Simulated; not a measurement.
The molecule BF, closed-shell singlet (the spin of the measured ground state).

The constants come from a fifth-degree fit in 1/R (seven points, main isotopes). Runs in def2 and cc sets follow the lowest solution found near the PBE0 minimum. The singlet is held restricted.

Cores are frozen in the correlated methods.

Programs: an electronic-structure code (Gaussian orbitals).

Energies at CCSD(T)/def2-TZVPP:

```csv
R (Å),E (hartree)
1.174676,-124.49464032
1.206253,-124.50101614
1.235304,-124.50434853
1.268144,-124.50573148
1.300985,-124.50506544
1.338878,-124.50228921
1.383086,-124.49698226
```

Q: With a reduced mass of 6.9702 u, find the minimum, the force constant and the constants.

A: A fifth-degree polynomial in 1/R puts the minimum at r_e = 1.2728 Å with force constant 800 N/m. Then ω_e = (1/2πc)√(k/μ) = 1396 cm⁻¹ and B_e = h/(8π²cμr_e²) = 1.493 cm⁻¹; the cubic and quartic terms give α_e = 0.018 and ω_e x_e = 11 cm⁻¹.

The program is a quantum-chemistry and plane-wave code.
